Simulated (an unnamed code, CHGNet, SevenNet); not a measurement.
## Volume per atom of Ti (P6/mmm, No. 191, 3 atoms in the cell; start mp-72; another form than the element's usual one) at several levels of theory

No measured value is used here.

| level (code) | value (Å³/atom) |
|---|---|
| CHGNet 0.3.0 | 17.38 |
| CHGNet-r²SCAN | 17.11 |
| SevenNet-0 | 17.08 |
| LDA (unnamed code) | 15.86 |
| PBE (unnamed code) | (withheld) |
| PBEsol (unnamed code) | (withheld) |
| r²SCAN (unnamed code) | 17.02 |

Task: Fill in the missing entries.

Result: 
- PBE (unnamed code), value (Å³/atom): 17.16
- PBEsol (unnamed code), value (Å³/atom): 16.48

The crystal itself was run without spin with LDA, PBE, PBEsol, r²SCAN; a magnetic state was not tried in these runs. CHGNet 0.3.0, CHGNet-r²SCAN, SevenNet-0, LDA, PBE, PBEsol, r²SCAN: the relaxation could not lower the start's symmetry, so the cell can be a saddle point above a distorted one. The unnamed code's density-functional and Hartree–Fock values are scalar-relativistic unless marked +SOC, with PAW data made under PBE.

Machine-learned potentials (CHGNet 0.3.0, CHGNet-r²SCAN, SevenNet-0) are trained on DFT data: a solid inside that data is no test of them.

A start named mp-… is a Materials Project structure, which need not be a measured phase.
